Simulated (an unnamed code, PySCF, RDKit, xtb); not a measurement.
# Solving SF4, step by step

Only the formula SF4 is given. Aim: find the structure of lowest free energy at 298.15 K, then its properties.

The funnel: GFN2-xTB relaxations, single points with a density functional, relaxations at PBE0-D3(BJ)/pcseg-1, harmonic vibrations, and a last energy at a higher level. All values are calculated.

3 further runs of the same task are left out: 3 set aside as unsound or not needed.

## (1) Drawing up candidates

A program enumerates the bonding patterns with one Lewis structure each (two rings at most, one unusual centre or charged pair), with their diastereomers. O–O, O–halogen and N–halogen bonds and N–N–N chains are not drawn. That gives 1 candidate.

| label | SMILES | spin |
| --- | --- | --- |
| c492 | FS(F)(F)F | singlet |

Candidates are built by distance geometry, with a force field where one applies, in up to four conformers (letters a to d). 10 starts with atoms placed at random are added, to find patterns that the rules miss.

## (2) Cheap relaxation of all starts

All 11 starts are relaxed the same way. One of them, c492a (enumerated, embedded by distance geometry and MMFF94), in full:

The input, start.xyz:

```xyz
5
c492a
F      0.602129    -1.597647     2.829255
F     -1.549177    -0.653719     1.777277
F      0.146770    -1.901166     0.328315
F     -1.263136    -3.208279     2.076189
S     -0.517566    -1.821538     1.767914
```

The run is started by

```sh
$ xtb start.xyz --gfn 2 --opt
```

The log of the run (excerpt; [...] marks lines left out):

```text
* xtb version 6.7.1
[...]
          :  # basis functions                  26          :
[...]
          :  # electrons                        34          :
[...]
          :  Hamiltonian                  GFN2-xTB          :
[...]
          :  net charge                          0          :
          :  unpaired electrons                  0          :
[...]
   *** convergence criteria satisfied after 11 iterations ***
[...]
   *** GEOMETRY OPTIMIZATION CONVERGED AFTER 29 ITERATIONS ***
[...]
   *** convergence criteria satisfied after 3 iterations ***
[...]
         ::                     SUMMARY                     ::
         :::::::::::::::::::::::::::::::::::::::::::::::::::::
         :: total energy             -22.259296639971 Eh    ::
         :: gradient norm              0.000412852410 Eh/a0 ::
         :: HOMO-LUMO gap              6.264512624502 eV    ::
         ::.................................................::
         :: SCC energy               -22.270272720044 Eh    ::
         :: -> isotropic ES            0.028220403647 Eh    ::
         :: -> anisotropic ES          0.004162138369 Eh    ::
         :: -> anisotropic XC         -0.006316503521 Eh    ::
         :: -> dispersion             -0.002448038404 Eh    ::
         :: repulsion energy           0.010976080073 Eh    ::
         :: add. restraining           0.000000000000 Eh    ::
         :: total charge              -0.000000000000 e     ::
         :::::::::::::::::::::::::::::::::::::::::::::::::::::
[...]
        17        2.0000           -0.4777985             -13.0016 (HOMO)
        18                         -0.2475819              -6.7370 (LUMO)
[...]
     #   Z          covCN         q      C6AA      α(0)
     1   9 F        0.788    -0.393    13.437     4.330
     2   9 F        0.784    -0.512    15.023     4.578
     3   9 F        0.787    -0.394    13.440     4.330
     4   9 F        0.784    -0.512    15.018     4.578
     5  16 S        3.143     1.811    86.293    15.635
[...]
     #   Z sym  total        # sym  WBO       # sym  WBO       # sym  WBO
 ---------------------------------------------------------------------------
     1   9 F    1.000 --     5 S    0.953
     2   9 F    0.831 --     5 S    0.789
     3   9 F    1.000 --     5 S    0.953
     4   9 F    0.831 --     5 S    0.790
     5  16 S    3.484 --     1 F    0.953     3 F    0.953     4 F    0.790
                             2 F    0.789
 ---------------------------------------------------------------------------
[...]
molecular dipole:
                 x           y           z       tot (Debye)
 q only:       -1.595      -0.163       0.399
   full:       -1.393      -0.143       0.348       3.668
molecular quadrupole (traceless):
[...]
          | TOTAL ENERGY              -22.259296639971 Eh   |
          | GRADIENT NORM               0.000412852410 Eh/α |
          | HOMO-LUMO GAP               6.264512624502 eV   |
           -------------------------------------------------
[...]
```

## (3) What the search left

4 of the 11 relaxations converged; 3 ended on a minimum already found. 1 distinct structure remains:

| label | start | SMILES after | spin | energy (kcal/mol) |
| --- | --- | --- | --- | --- |
| c492a | drawn and random | FS(F)(F)F | singlet | 0.0 |

## (4) Screening with a density functional

A choice of the minima (the low ones first, few conformers of a pattern, up to a cap) and the lowest that fell apart get a single point at r2SCAN-D4/def2-SVP on the tight-binding geometry, and one at HF/STO-3G for comparison. The lowest singlets are also tried as triplets at the same geometry (label ending in t). The first, c492a:

The input, input.yaml:

```yaml
crystal:
  periodic: [false, false, false]
  atoms:
    - {symbol: F, position_ang: [0.345730, -1.607745, 2.803009]}
    - {symbol: F, position_ang: [-1.098654, -0.206596, 1.662780]}
    - {symbol: F, position_ang: [-0.218562, -1.949003, 0.416574]}
    - {symbol: F, position_ang: [-0.670666, -3.539833, 2.035099]}
    - {symbol: S, position_ang: [-0.938828, -1.879172, 1.861489]}
basis:
  gaussian:
    orbitals: def2-SVP
hamiltonian:
  xc: {name: r2SCAN}
  dispersion: d4
scf:
  lower_state_search: "off"
```

The run is started by

```sh
$ dft run input.yaml --threads 1 --pin off --max-ram 2610MiB --events-out events.jsonl --progress --plain --runs-dir runs
```

The log of the run (excerpt; [...] marks lines left out):

```text
Warning: RAYON_NUM_THREADS=1 ignored (pool sized by the plan → 1); use --threads N
Functional definition: r2SCAN
  name "r2SCAN"
[...]
797 factors; their error is unknown
[...]
mean field -21683.15721712 eV, -796.8413303572 hartree, gradient 1.3e-6 eV, S^2 0.000000; 0 other end points of the search recorded, 0 dependent functions left out
reference -21683.15721971 eV, -796.8413304523 hartree; 26, 26 occupied and 48, 48 virtual orbitals, 797 factors
Total energy: -21683.17644181 eV, -796.8420368515 hartree
Checks for a lower state left out: stability, starts, cluster_reference, orbital_swaps, neighbouring_geometries, increment
```

Wall time 1.7 s (1 thread of Intel Xeon Platinum 8488C (Sapphire Rapids), shared host).

Relative energies in kcal/mol, each column from its lowest structure that stays in one piece:

| label | SMILES | spin | GFN2-xTB | HF/STO-3G | r2SCAN-D4/def2-SVP |
| --- | --- | --- | --- | --- | --- |
| c492a | FS(F)(F)F | singlet | 0.0 | 0.0 | 0.0 |
| c492at | FS(F)(F)F | triplet | – | – | 97.8 |

## (5) Third filter: density-functional geometries

2 candidates are relaxed at PBE0-D3(BJ)/pcseg-1 (chosen among the lowest in one piece, with other spins of them). The first, c492a:

Edit input.yaml of step 4 so:

```diff
@@ -10,6 +10,8 @@
   gaussian:
-    orbitals: def2-SVP
+    orbitals: pcseg-1.json
 hamiltonian:
-  xc: {name: r2SCAN}
-  dispersion: d4
+  xc: pbe0
+  dispersion: d3bj
+relax:
+  f_tol: 0.003
 scf:
```

The basis set pcseg-1 is read from a file made from the Basis Set Exchange's data (not shown).

The run is started by

```sh
$ dft run input.yaml --threads 1 --pin off --max-ram 2610MiB --events-out events.jsonl --progress --plain --runs-dir runs
```

The log of the run (excerpt; [...] marks lines left out):

```text
Warning: RAYON_NUM_THREADS=1 ignored (pool sized by the plan → 1); use --threads N
[...]
Functional definition: PBE0
  name "PBE0"
[...]
761 factors; integrals over basis functions are off by at most 1.1e-4 eV
[...]
mean field -21683.54992580 eV, -796.8557621349 hartree, gradient 5.0e-6 eV, S^2 0.000000; 0 other end points of the search recorded, 0 dependent functions left out
[...]
reference -21683.54994042 eV, -796.8557626725 hartree; 26, 26 occupied and 48, 48 virtual orbitals, 761 factors
relax step   1: F+E_penalty+E_count = -21683.60768220 eV  Δ(F+E_penalty+E_count) = +0.000e0 eV  max|allowed force component| = 5.616e-1 eV/Å  Δτ_max = 0.0000 Å  (15 SCF iters, accepted)
[...]
relax step   5: F+E_penalty+E_count = -21683.63992336 eV  Δ(F+E_penalty+E_count) = -2.570e-4 eV  max|allowed force component| = 6.670e-3 eV/Å  Δτ_max = 0.0071 Å  (14 SCF iters, accepted)
[...]
relax step   6: F+E_penalty+E_count = -21683.63992437 eV  Δ(F+E_penalty+E_count) = -1.009e-6 eV  max|allowed force component| = 5.794e-4 eV/Å  Δτ_max = 0.0003 Å  (12 SCF iters, accepted)
Total energy: -21683.63993877 eV, -796.8590700506 hartree
Atom 0 at     0.304852    -1.612401     2.814440 Å, force    -0.000087    -0.000080     0.000044 eV/Å
Atom 1 at    -1.048148    -0.209767     1.650063 Å, force    -0.000096    -0.000524    -0.000024 eV/Å
Atom 2 at    -0.260466    -1.952493     0.426804 Å, force    -0.000131     0.000249    -0.000026 eV/Å
Atom 3 at    -0.621954    -3.527161     2.021620 Å, force    -0.000266     0.000427     0.000138 eV/Å
Atom 4 at    -0.955263    -1.880527     1.866024 Å, force     0.000579    -0.000072    -0.000131 eV/Å
Dipole moment:    -0.219009    -0.021970     0.054985 e Å
Checks for a lower state left out: stability, starts, cluster_reference, orbital_swaps, neighbouring_geometries, increment
```

Wall time 11 s (1 thread of Intel Xeon Platinum 8488C (Sapphire Rapids), shared host).

Energy change by step (eV): 0.0000, -0.0215, -0.0313, -0.0320, -0.0322, -0.0322.

After the run. Bond lengths: F1–S5 1.600 Å, F2–S5 1.687 Å, F3–S5 1.600 Å, F4–S5 1.687 Å. Angles: F1–S5–F2 87.3°, F1–S5–F3 101.5°, F1–S5–F4 87.3°, F2–S5–F3 87.3°, F2–S5–F4 171.5°, F3–S5–F4 87.3°.

## (6) After refinement

| label | spin | r2SCAN-D4/def2-SVP (kcal/mol) | PBE0-D3(BJ)/pcseg-1, relaxed (kcal/mol) | time |
| --- | --- | --- | --- | --- |
| c492a | singlet | 0.0 | 0.0 | 11 s |
| c492at | triplet | 97.8 | 82.3 | 30 s |

c492a: Bond lengths: F1–S5 1.600 Å, F2–S5 1.687 Å, F3–S5 1.600 Å, F4–S5 1.687 Å. Angles: F1–S5–F2 87.3°, F1–S5–F3 101.5°, F1–S5–F4 87.3°, F2–S5–F3 87.3°, F2–S5–F4 171.5°, F3–S5–F4 87.3°.

c492at: Bond lengths: F1–S5 1.690 Å, F2–S5 1.670 Å, F3–S5 1.690 Å, F4–S5 1.670 Å. Angles: F1–S5–F2 96.9°, F1–S5–F3 83.9°, F1–S5–F4 96.9°, F2–S5–F3 96.9°, F2–S5–F4 161.4°, F3–S5–F4 96.9°.

## (7) Vibrations and thermal terms

The lowest few in one piece go on as finalists. Harmonic vibrations at PBE0-D3(BJ)/pcseg-1 test each finalist and give the zero-point energy and the thermal terms. The first, c492a:

The input, input.yaml:

```yaml
crystal:
  periodic: [false, false, false]
  atoms:
    - {symbol: F, position_ang: [0.304852, -1.612401, 2.814440]}
    - {symbol: F, position_ang: [-1.048148, -0.209767, 1.650063]}
    - {symbol: F, position_ang: [-0.260466, -1.952493, 0.426804]}
    - {symbol: F, position_ang: [-0.621954, -3.527161, 2.021620]}
    - {symbol: S, position_ang: [-0.955263, -1.880527, 1.866024]}
basis:
  gaussian:
    orbitals: pcseg-1.json
hamiltonian:
  xc: {name: PBE0}
  dispersion: d3bj
scf:
  lower_state_search: "off"
phonons: {}
```

The basis set pcseg-1 is read from a file made from the Basis Set Exchange's data (not shown).

The run is started by

```sh
$ dft run input.yaml --threads 1 --pin off --max-ram 2610MiB --events-out events.jsonl --progress --plain --runs-dir runs
```

The log of the run (excerpt; [...] marks lines left out):

```text
Warning: RAYON_NUM_THREADS=1 ignored (pool sized by the plan → 1); use --threads N
[... 2 set-up lines as earlier in the session ...]
[...]
764 factors; integrals over basis functions are off by at most 1.1e-4 eV
[...]
mean field -21683.58205345 eV, -796.8569428045 hartree, gradient 5.3e-6 eV, S^2 0.000000; 0 other end points of the search recorded, 0 dependent functions left out
[...]
reference -21683.58206785 eV, -796.8569433336 hartree; 26, 26 occupied and 48, 48 virtual orbitals, 764 factors
[...]
764 factors; integrals over basis functions are off by at most 1.1e-4 eV
mean field -21683.58199430 eV, -796.8569406309 hartree, gradient 1.5e-6 eV, S^2 0.000000; 0 other end points of the search recorded, 0 dependent functions left out
[...]
reference -21683.58200870 eV, -796.8569411599 hartree; 26, 26 occupied and 48, 48 virtual orbitals, 764 factors
[...]
764 factors; integrals over basis functions are off by at most 1.1e-4 eV
[...]
mean field -21683.58193316 eV, -796.8569383839 hartree, gradient 2.2e-6 eV, S^2 0.000000; 0 other end points of the search recorded, 0 dependent functions left out
[...]
reference -21683.58194756 eV, -796.8569389131 hartree; 26, 26 occupied and 48, 48 virtual orbitals, 764 factors
Total energy: -21683.63994702 eV, -796.8590703539 hartree
Atom 0 at     0.304852    -1.612401     2.814440 Å, force    -0.000072    -0.000080     0.000067 eV/Å
Atom 1 at    -1.048148    -0.209767     1.650063 Å, force    -0.000095    -0.000513    -0.000028 eV/Å
Atom 2 at    -0.260466    -1.952493     0.426804 Å, force    -0.000139     0.000248    -0.000032 eV/Å
Atom 3 at    -0.621954    -3.527161     2.021620 Å, force    -0.000260     0.000424     0.000140 eV/Å
Atom 4 at    -0.955263    -1.880527     1.866024 Å, force     0.000566    -0.000078    -0.000146 eV/Å
Dipole moment:    -0.219009    -0.021970     0.054985 e Å
Vibrations: 199.60 323.35 424.57 483.70 487.56 569.60 784.47 837.63 854.94 cm⁻¹, zero-point energy 0.307817 eV
Checks for a lower state left out: stability, starts, cluster_reference, orbital_swaps, neighbouring_geometries, increment
```

Run time: 57 s. Hardware: 1 thread of Intel Xeon Platinum 8488C (Sapphire Rapids), shared host.

## (8) c492at is a saddle point: moving off it

The lowest mode of c492at is imaginary, 92i cm⁻¹. The structure is pushed 0.25 Å along it and relaxed again.

The input, input.yaml:

```yaml
crystal:
  periodic: [false, false, false]
  atoms:
    - {symbol: F, position_ang: [0.798166, -1.564485, 2.730448]}
    - {symbol: F, position_ang: [-1.389233, -0.301207, 1.608503]}
    - {symbol: F, position_ang: [-0.098235, -1.905271, 0.646563]}
    - {symbol: F, position_ang: [-0.980696, -3.544375, 1.973246]}
    - {symbol: S, position_ang: [-0.904959, -1.875791, 1.834892]}
basis:
  gaussian: {orbitals: pcseg-1.json}
magnetization: {spin_polarized: true, initial_magnetization: 2}
hamiltonian: {xc: pbe0, dispersion: d3bj}
relax: {f_tol: 0.003}
```

The basis set pcseg-1 is read from a file made from the Basis Set Exchange's data (not shown).

The run is started by

```sh
$ dft run input.yaml --threads 1 --pin off --max-ram 2610MiB --events-out events.jsonl --progress --plain --runs-dir runs
```

The log of the run (excerpt; [...] marks lines left out):

```text
Warning: RAYON_NUM_THREADS=1 ignored (pool sized by the plan → 1); use --threads N
[...]
[... 2 set-up lines as earlier in the session ...]
[...]
759 factors; integrals over basis functions are off by at most 2.2e-4 eV
[...]
mean field -21679.46441693 eV, -796.7056224534 hartree, gradient 8.7e-5 eV, S^2 2.010748; 0 other end points of the search recorded, 0 dependent functions left out
[...]
reference -21679.46443334 eV, -796.7056230566 hartree; 27, 25 occupied and 47, 49 virtual orbitals, 759 factors
relax step   1: F+E_penalty+E_count = -21679.52168854 eV  Δ(F+E_penalty+E_count) = +0.000e0 eV  max|allowed force component| = 6.874e0 eV/Å  Δτ_max = 0.0000 Å  (34 SCF iters, accepted)
[...]
relax step   4: F+E_penalty+E_count = -21680.15553862 eV  Δ(F+E_penalty+E_count) = -2.962e-2 eV  max|allowed force component| = 2.403e-1 eV/Å  Δτ_max = 0.0932 Å  (45 SCF iters, accepted)
[...]
759 factors; integrals over basis functions are off by at most 6.8e-4 eV
[...]
mean field -21681.26052544 eV, -796.7716282237 hartree, gradient 2.1e-5 eV, S^2 2.006673; 1 other end points of the search recorded, 0 dependent functions left out
[...]
reference -21681.26054124 eV, -796.7716288044 hartree; 27, 25 occupied and 47, 49 virtual orbitals, 759 factors
Total energy: -21681.31695799 eV, -796.7737020818 hartree
Atom 0 at     0.127820    -1.587533     3.289137 Å, force    -0.000036    -0.000030    -0.000051 eV/Å
Atom 1 at    -0.722488    -0.182543     1.574674 Å, force    -0.000051    -0.000017    -0.000007 eV/Å
Atom 2 at    -1.157844    -2.088922     0.228343 Å, force    -0.000030     0.000008    -0.000042 eV/Å
Atom 3 at    -0.307448    -3.493905     1.942768 Å, force    -0.000038    -0.000007     0.000025 eV/Å
Atom 4 at    -0.514997    -1.838227     1.758730 Å, force     0.000155     0.000046     0.000074 eV/Å
Dipole moment:    -0.000010    -0.000002    -0.000007 e Å
```

It took 65 s on 1 thread of Intel Xeon Platinum 8488C (Sapphire Rapids), shared host.

The energy changes by -28.70 kcal/mol.

## (9) Zero-point energy and free-energy terms

At 298.15 K and 1 atm, ideal gas, rigid rotor and harmonic oscillator:

| label | SMILES | spin | point group | lowest mode (cm⁻¹) | zero-point (kcal/mol) | G − E (kcal/mol) |
| --- | --- | --- | --- | --- | --- | --- |
| c492a | FS(F)(F)F | singlet | C2v | 200 | 7.1 | -10.4 |
| c492at | FS(F)(F)F | triplet | D4h | 88 | 6.1 | -11.9 |

## (10) The final energy

Single points at CCSD(T)/def2-TZVP on the refined geometries decide the order.

c492a, CCSD(T)/def2-TZVP:

The input, input.yaml:

```yaml
crystal:
  periodic: [false, false, false]
  atoms:
    - {symbol: F, position_ang: [0.304852, -1.612401, 2.814440]}
    - {symbol: F, position_ang: [-1.048148, -0.209767, 1.650063]}
    - {symbol: F, position_ang: [-0.260466, -1.952493, 0.426804]}
    - {symbol: F, position_ang: [-0.621954, -3.527161, 2.021620]}
    - {symbol: S, position_ang: [-0.955263, -1.880527, 1.866024]}
basis:
  gaussian:
    orbitals: def2-TZVP
correlation:
  method: ccsd_t
  frozen_orbitals: {S: 5, F: 1}
magnetization:
  spin_polarized: false
```

The run is started by

```sh
$ dft run input.yaml --threads 1 --pin off --max-ram 2610MiB --events-out events.jsonl --progress --plain --runs-dir runs
```

The log of the run (excerpt; [...] marks lines left out):

```text
Warning: RAYON_NUM_THREADS=1 ignored (pool sized by the plan → 1); use --threads N
Functional definition: HF
  name "HF"
[...]
1065 factors; integrals over basis functions are off by at most 1.1e-3 eV
[...]
mean field -21643.29463483 eV, -795.3764074780 hartree, gradient 1.5e-6 eV, S^2 0.000000; 0 other end points of the search recorded, 0 dependent functions left out
9 core orbitals not correlated: weight in the atoms' cores, before any rotation towards them, 1.000 or more for the frozen orbitals, at most 0.000 for the correlated occupied ones
reference -21643.29463483 eV, -795.3764074780 hartree; 17, 17 occupied and 135, 135 virtual orbitals, 1065 factors
second order -33.02885466 eV of doubles, -0.00000000 eV of singles
cycle   1  -32.05053382 eV  change    9.8e-1 eV  update   1.4e-1
[...]
cycle  11  -32.99622840 eV  change    2.5e-5 eV  update   7.6e-6
perturbative correction -1.18568918 eV, -0.0435732735 hartree
Total energy: -21677.47655241 eV, -796.6325697796 hartree
```

It took 2 min on 1 thread of Intel Xeon Platinum 8488C (Sapphire Rapids), shared host; peak memory 1.4 GiB.

## (11) c492at at CCSD(T)/def2-TZVP

The input, input.yaml:

```yaml
crystal:
  periodic: [false, false, false]
  atoms:
    - {symbol: F, position_ang: [0.127820, -1.587533, 3.289137]}
    - {symbol: F, position_ang: [-0.722488, -0.182543, 1.574674]}
    - {symbol: F, position_ang: [-1.157844, -2.088922, 0.228343]}
    - {symbol: F, position_ang: [-0.307448, -3.493905, 1.942768]}
    - {symbol: S, position_ang: [-0.514997, -1.838227, 1.758730]}
basis:
  gaussian:
    orbitals: def2-TZVP
magnetization:
  spin_polarized: true
  initial_magnetization: 2
correlation:
  method: ccsd_t
  frozen_orbitals: {S: 5, F: 1}
scf:
  omitted_lower_state_checks: [cluster_reference]
```

The run is started by

```sh
$ dft run input.yaml --threads 1 --pin off --max-ram 2610MiB --events-out events.jsonl --progress --plain --runs-dir runs
```

The log of the run (excerpt; [...] marks lines left out):

```text
Warning: RAYON_NUM_THREADS=1 ignored (pool sized by the plan → 1); use --threads N
[... 2 set-up lines as earlier in the session ...]
[...]
1065 factors; integrals over basis functions are off by at most 1.1e-3 eV
[...]
mean field -21640.94424671 eV, -795.2900323077 hartree, gradient 2.5e-6 eV, S^2 2.040840; 0 other end points of the search recorded, 0 dependent functions left out
9 core orbitals not correlated: weight in the atoms' cores, before any rotation towards them, 1.000 or more for the frozen orbitals, at most 0.000 for the correlated occupied ones
reference -21640.94424671 eV, -795.2900323077 hartree; 18, 16 occupied and 134, 136 virtual orbitals, 1065 factors
second order -32.42325809 eV of doubles, -0.00000000 eV of singles
cycle   1  -31.43137517 eV  change    9.9e-1 eV  update   1.5e-1
[...]
cycle  10  -32.47285035 eV  change    1.8e-5 eV  update   2.0e-5
perturbative correction -1.20362031 eV, -0.0442322307 hartree
Total energy: -21674.62071737 eV, -796.5276197777 hartree
Checks for a lower state left out: cluster_reference
```

Wall time 3.1 min (1 thread of Intel Xeon Platinum 8488C (Sapphire Rapids), shared host); peak memory 2.2 GiB.

## (12) Putting it together

Energies in kcal/mol from c492a; G adds the thermal terms to the CCSD(T)/def2-TZVP energy. The columns left of the relaxed level are at the tight-binding geometries.

| label | SMILES | spin | r2SCAN-D4/def2-SVP | PBE0-D3(BJ)/pcseg-1 | HF/def2-TZVP | MP2/def2-TZVP | CCSD(T)/def2-TZVP | G | share at equilibrium | T1 |
| --- | --- | --- | --- | --- | --- | --- | --- | --- | --- | --- |
| c492a | FS(F)(F)F | singlet | 0.0 | 0.0 | 0.0 | 0.0 | 0.0 | 0.0 | 100.0 % | 0.016 |
| c492at | FS(F)(F)F | triplet | 97.8 | 53.6 | 54.2 | 68.2 | 65.9 | 64.4 | < 0.1 % | 0.020 |

Lowest found: c492a, `FS(F)(F)F`, a singlet of point group C2v. Bond lengths: F1–S5 1.600 Å, F2–S5 1.687 Å, F3–S5 1.600 Å, F4–S5 1.687 Å. Angles: F1–S5–F2 87.3°, F1–S5–F3 101.5°, F1–S5–F4 87.3°, F2–S5–F3 87.3°, F2–S5–F4 171.5°, F3–S5–F4 87.3°.

```xyz
5

F     0.3049   -1.6124    2.8144
F    -1.0481   -0.2098    1.6501
F    -0.2605   -1.9525    0.4268
F    -0.6220   -3.5272    2.0216
S    -0.9553   -1.8805    1.8660
```

(Part 1 of 2 ends here.)
